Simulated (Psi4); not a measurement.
# AlNH3O (SMILES [NH2][Al][OH]) at U-wB97X-D/6-311++G(3df,3pd) (density fitting, sweep point 9)

What is the vertical ionisation energy of AlNH3O at U-wB97X-D/6-311++G(3df,3pd) (density fitting, sweep point 9)? 

The results are computed with Psi4 1.11.

### Step 1. The system as given

The species is AlNH3O (6 atoms), meant as a doublet with charge 0. As SMILES, `[NH2][Al][OH]`. Geometry: relaxed at PBE0-D4/def2-TZVP. This is one conformer, not always the lowest.

Bond lengths: N1–Al2 1.769 Å, Al2–O3 1.705 Å, N1–H4 1.009 Å, N1–H5 1.006 Å, O3–H6 0.956 Å. Angles: N1–Al2–O3 116.1°, Al2–N1–H4 124.1°, Al2–N1–H5 125.0°, Al2–O3–H6 122.8°, H4–N1–H5 110.9°.

### Step 2. The energy at U-wB97X-D/6-311++G(3df,3pd) (density fitting, sweep point 9)

alh3no.in reads:

```
memory 1.6 GB

molecule {
  0 2
  N     -1.74591797     0.45391222    -1.43770364
  Al     1.12476499     1.13629232     0.13360364
  O      2.25652197    -1.16879561     2.08096641
  H     -2.71043418    -1.17843321    -1.24192801
  H     -2.63560103     1.62818803    -2.63956945
  H      3.79022369    -0.99229519     3.01751468
  units bohr
  symmetry c1
}

set basis 6-311++G(3df,3pd)
set reference uks
set puream true
set scf_type df
set dft_radial_points 99
set dft_spherical_points 590
set maxiter 150

result, w = energy("wb97x-d", return_wfn=True)
```

Started as:

```bash
$ psi4 -i alh3no.in -o alh3no.out -n 1
```

alh3no.out:

```text
[...]
  Running in c1 symmetry.
[...]
  Nuclear repulsion =   93.731213377113235
[...]
  Multiplicity = 2
[...]
  Nalpha       = 16
  Nbeta        = 15
[...]
    Number of basis functions: 179
[...]
   @DF-UKS iter   1:  -373.79083802254240   -5.31485e-01   6.25608e-03 DIIS/ADIIS
[...]
   @DF-UKS iter   9:  -374.27359718215718   -3.52144e-07   5.75167e-07 DIIS
[...]
   @S^2 Observed:                7.513748949E-01
[...]
    Orbital Energies [Eh]
    ---------------------
    Alpha Occupied:
       1A    -56.162527     2A    -19.230689     3A    -14.400205
       4A     -4.236965     5A     -2.778456     6A     -2.777053
       7A     -2.772979     8A     -1.074045     9A     -0.924141
      10A     -0.591921    11A     -0.561678    12A     -0.500537
      13A     -0.443055    14A     -0.413052    15A     -0.345275
      16A     -0.273907
    Alpha Virtual:
      17A      0.037168    18A      0.042644    19A      0.049623
      20A      0.055914    21A      0.083130    22A      0.087745
      23A      0.095704    24A      0.105481    25A      0.128280
[...]
  @DF-UKS Final Energy:  -374.27359718215718
   => Energetics <=
    Nuclear Repulsion Energy =             93.7312133771132352
    One-Electron Energy =                -704.1999224352706506
    Two-Electron Energy =                 261.3113948846626613
    DFT Exchange-Correlation Energy =     -25.1154524104744716
    Empirical Dispersion Energy =          -0.0008305981879761
    VV10 Nonlocal Energy =                  0.0000000000000000
    Total Energy =                       -374.2735971821571752
[...]
 Multipole Moments:
 ------------------------------------------------------------------------------------
     Multipole            Electronic (a.u.)      Nuclear  (a.u.)        Total (a.u.)
 ------------------------------------------------------------------------------------
 L = 1.  Multiply by 2.5417464519 to convert [e a0] to [Debye]
 Dipole X            :          2.0576695           -1.9880953            0.0695743
 Dipole Y            :          1.4229164           -1.1262401            0.2966763
 Dipole Z            :          0.6445998           -0.7510462           -0.1064464
 Magnitude           :                                                    0.3227820
[...]
```

Run time: 32 s. Hardware: 1 thread of Intel Xeon Platinum 8488C (Sapphire Rapids), shared host; peak memory 1.2 GiB.

### Step 3. The singlet cation

calc.inp reads:

```
memory 1.6 GB

molecule mol {
  1 1
  N     -1.74591797     0.45391222    -1.43770364
  Al     1.12476499     1.13629232     0.13360364
  O      2.25652197    -1.16879561     2.08096641
  H     -2.71043418    -1.17843321    -1.24192801
  H     -2.63560103     1.62818803    -2.63956945
  H      3.79022369    -0.99229519     3.01751468
  units bohr
  symmetry c1
}

set {
  basis 6-311++G(3df,3pd)
  puream true
  scf_type df
  dft_radial_points 99
  dft_spherical_points 590
}

energy("wb97x-d")
```

Started as:

```bash
$ psi4 calc.inp calc.out -n 1
```

calc.out:

```text
[...]
  Running in c1 symmetry.
[...]
  Nuclear repulsion =   93.731213377113235
[...]
  Multiplicity = 1
[...]
  Nalpha       = 15
  Nbeta        = 15
[...]
    Number of basis functions: 179
[...]
   @DF-RKS iter   1:  -373.54452555709474   -2.85173e-01   5.95305e-03 DIIS/ADIIS
[...]
   @DF-RKS iter   9:  -373.98204108589084   -1.60388e-07   4.49823e-07 DIIS
[...]
    Orbital Energies [Eh]
    ---------------------
    Doubly Occupied:
       1A    -56.479107     2A    -19.471030     3A    -14.623258
       4A     -4.548439     5A     -3.089995     6A     -3.089149
       7A     -3.081830     8A     -1.302062     9A     -1.135248
      10A     -0.817345    11A     -0.769628    12A     -0.719293
      13A     -0.663184    14A     -0.638471    15A     -0.558289
[...]
  @DF-RKS Final Energy:  -373.98204108589084
   => Energetics <=
    Nuclear Repulsion Energy =             93.7312133771132352
    One-Electron Energy =                -696.3469384576112589
    Two-Electron Energy =                 253.6153627768130150
    DFT Exchange-Correlation Energy =     -24.9808481840178764
    Empirical Dispersion Energy =          -0.0008305981879761
    VV10 Nonlocal Energy =                  0.0000000000000000
    Total Energy =                       -373.9820410858908417
[...]
 Multipole Moments:
 ------------------------------------------------------------------------------------
     Multipole            Electronic (a.u.)      Nuclear  (a.u.)        Total (a.u.)
 ------------------------------------------------------------------------------------
 L = 1.  Multiply by 2.5417464519 to convert [e a0] to [Debye]
 Dipole X            :          2.7542182           -1.9880953            0.7661229
 Dipole Y            :          2.8035756           -1.1262401            1.6773355
 Dipole Z            :          0.3990663           -0.7510462           -0.3519799
 Magnitude           :                                                    1.8773089
[...]
```

Run time: 22 s. Hardware: 1 thread of Intel Xeon Platinum 8488C (Sapphire Rapids), shared host; peak memory 1.2 GiB.

### Step 4. Summary of results

Level: U-wB97X-D/6-311++G(3df,3pd) (density fitting, sweep point 9).

| quantity | value |
| --- | --- |
| doublet AlNH3O: total energy | -374.27360 Eh |
| doublet AlNH3O: dipole moment | 0.82 D |
| doublet AlNH3O: HOMO energy (highest over α and β) | -7.45 eV |
| doublet AlNH3O: LUMO energy (lowest over α and β) | -1.11 eV |
| doublet AlNH3O: dispersion energy | -2.18 kJ/mol |
| doublet AlNH3O: ⟨S²⟩ | 0.751 |
| singlet cation: total energy | -373.98204 Eh |
| singlet cation: HOMO energy | -15.19 eV |
| singlet cation: LUMO energy | -8.07 eV |
| singlet cation: HOMO–LUMO gap | 7.12 eV |
| singlet cation: dispersion energy | -2.18 kJ/mol |
| vertical ionisation energy (to the singlet cation) | 7.934 eV |

The vertical ionisation energy comes to 7.93 eV (183 kcal/mol). Only the singlet of the ionised species was computed; a triplet could lie lower.
